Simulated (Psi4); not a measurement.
# wB97X-D/def2-TZVPD (sweep point 6) run of BH2F (SMILES BF)

Aim: the vertical ionisation energy of BH2F at wB97X-D/def2-TZVPD (sweep point 6), from 2 runs. 

The calculation is run with Psi4 1.11.

4 further runs of the same task are left out: 4 set aside as unsound or not needed.

**1. Starting point**

BH2F has 4 atoms, charge 0, and is taken as a singlet. As SMILES, `BF`. The shape is that of a PBE0-D4/def2-TZVP optimisation.

Bond lengths: B1–F2 1.317 Å, B1–H3 1.197 Å, B1–H4 1.198 Å. Angles: F2–B1–H3 117.8°, F2–B1–H4 117.8°, H3–B1–H4 124.4°.

**2. A single-point energy at wB97X-D/def2-TZVPD (sweep point 6)**

bfh2.in reads:

```
memory 1600 mb

molecule m {
  0 1
  B     -0.027300    -0.004000    -0.030800
  F      1.061200    -0.296700     0.649900
  H     -1.012500    -0.649100     0.186200
  H      0.034200     0.889600    -0.825600
  symmetry c1
}

set puream true
set scf_type pk
set dft_radial_points 99
set dft_spherical_points 590

E, wfn = energy("wb97x-d/def2-TZVPD", return_wfn=True)
```

On the command line:

```sh
$ psi4 bfh2.in bfh2.out -n 1
```

bfh2.out (excerpt; [...] marks lines left out):

```text
[...]
  Running in c1 symmetry.
[...]
  Nuclear repulsion =   27.175758468175218
[...]
  Multiplicity = 1
[...]
  Nalpha       = 8
  Nbeta        = 8
[...]
    Number of basis functions: 95
[...]
   @RKS iter   1:  -125.91170784906497   -6.61419e-01   3.54510e-03 ADIIS/DIIS
[...]
   @RKS iter   7:  -125.94512536569138   -3.39089e-08   4.43510e-07 DIIS
[...]
    Orbital Energies [Eh]
    ---------------------
    Doubly Occupied:
       1A    -24.827199     2A     -6.917211     3A     -1.328152
       4A     -0.662904     5A     -0.576146     6A     -0.558228
       7A     -0.541731     8A     -0.416014
[...]
  @RKS Final Energy:  -125.94512536569138
   => Energetics <=
    Nuclear Repulsion Energy =             27.1757584681752178
    One-Electron Energy =                -227.3396172512308340
    Two-Electron Energy =                  84.8529929560247069
    DFT Exchange-Correlation Energy =     -10.6339221275424496
    Empirical Dispersion Energy =          -0.0003374111180256
    VV10 Nonlocal Energy =                  0.0000000000000000
    Total Energy =                       -125.9451253656913821
[...]
 Multipole Moments:
 ------------------------------------------------------------------------------------
     Multipole            Electronic (a.u.)      Nuclear  (a.u.)        Total (a.u.)
 ------------------------------------------------------------------------------------
 L = 1.  Multiply by 2.5417464519 to convert [e a0] to [Debye]
 Dipole X            :          1.6329619           -1.8791707           -0.2462088
 Dipole Y            :         -0.4392811            0.5054210            0.0661400
 Dipole Z            :          1.0214069           -1.1752995           -0.1538926
 Magnitude           :                                                    0.2977855
[...]
```

Run time: 11 s. Hardware: 1 thread of AMD EPYC 7R13 (Zen 3), shared host; peak memory 0.73 GiB.

**3. The doublet cation at the same level**

input.dat reads:

```
memory 1.6 GB

molecule geom {
  1 2
  B     -0.027300    -0.004000    -0.030800
  F      1.061200    -0.296700     0.649900
  H     -1.012500    -0.649100     0.186200
  H      0.034200     0.889600    -0.825600
  symmetry c1
}

set basis def2-TZVPD
set reference uks
set puream true
set scf_type pk
set dft_radial_points 99
set dft_spherical_points 590
set maxiter 100

E, wfn = energy('wb97x-d', return_wfn=True)
```

On the command line:

```sh
$ psi4 input.dat output.dat -n 1
```

output.dat (excerpt; [...] marks lines left out):

```text
[...]
  Running in c1 symmetry.
[...]
  Nuclear repulsion =   27.175758468175218
[...]
  Multiplicity = 2
[...]
  Nalpha       = 8
  Nbeta        = 7
[...]
    Number of basis functions: 95
[...]
   @UKS iter   1:  -125.46038919378756   -2.10100e-01   2.38732e-03 DIIS/ADIIS
[...]
   @UKS iter   8:  -125.48511903455231   -5.44714e-08   9.06891e-07 DIIS
[...]
   @S^2 Observed:                7.562584197E-01
[...]
    Orbital Energies [Eh]
    ---------------------
    Alpha Occupied:
       1A    -25.198587     2A     -7.289879     3A     -1.679818
       4A     -1.010061     5A     -0.941578     6A     -0.907790
       7A     -0.892260     8A     -0.798938
    Alpha Virtual:
       9A     -0.277313    10A     -0.124336    11A     -0.104973
      12A     -0.077872    13A     -0.065897    14A     -0.023684
      15A     -0.021327    16A     -0.013150    17A     -0.013040
      18A      0.014842    19A      0.023406    20A      0.055123
      21A      0.064315    22A      0.069969    23A      0.090506
      24A      0.109835    25A      0.112114    26A      0.142108
[...]
  @UKS Final Energy:  -125.48511903455231
   => Energetics <=
    Nuclear Repulsion Energy =             27.1757584681752178
    One-Electron Energy =                -221.7546164976367891
    Two-Electron Energy =                  79.5066640023661932
    DFT Exchange-Correlation Energy =     -10.4125875963389145
    Empirical Dispersion Energy =          -0.0003374111180256
    VV10 Nonlocal Energy =                  0.0000000000000000
    Total Energy =                       -125.4851190345523122
[...]
 Multipole Moments:
 ------------------------------------------------------------------------------------
     Multipole            Electronic (a.u.)      Nuclear  (a.u.)        Total (a.u.)
 ------------------------------------------------------------------------------------
 L = 1.  Multiply by 2.5417464519 to convert [e a0] to [Debye]
 Dipole X            :          0.4929274           -1.8791707           -1.3862432
 Dipole Y            :         -0.1325384            0.5054210            0.3728826
 Dipole Z            :          0.3082920           -1.1752995           -0.8670075
 Magnitude           :                                                    1.6770253
[...]
```

Run time: 15 s. Hardware: 1 thread of AMD EPYC 7R13 (Zen 3), shared host; peak memory 0.74 GiB.

**4. Outcome**

At wB97X-D/def2-TZVPD (sweep point 6):

| quantity | value |
| --- | --- |
| singlet BH2F: total energy | -125.94513 Eh |
| singlet BH2F: dipole moment | 0.76 D |
| singlet BH2F: HOMO energy | -11.32 eV |
| singlet BH2F: LUMO energy | 0.72 eV |
| singlet BH2F: HOMO–LUMO gap | 12.04 eV |
| singlet BH2F: dispersion energy | -0.89 kJ/mol |
| doublet cation: total energy | -125.48512 Eh |
| doublet cation: HOMO energy (highest over α and β) | -21.74 eV |
| doublet cation: LUMO energy (lowest over α and β) | -13.75 eV |
| doublet cation: dispersion energy | -0.89 kJ/mol |
| doublet cation: ⟨S²⟩ | 0.756 |
| vertical ionisation energy (to the doublet cation) | 12.517 eV |

**Reading.** The vertical ionisation energy comes to 12.52 eV (1208 kJ/mol). The negative HOMO energy of the first species, 11.32 eV, lies 1.20 eV below that difference.
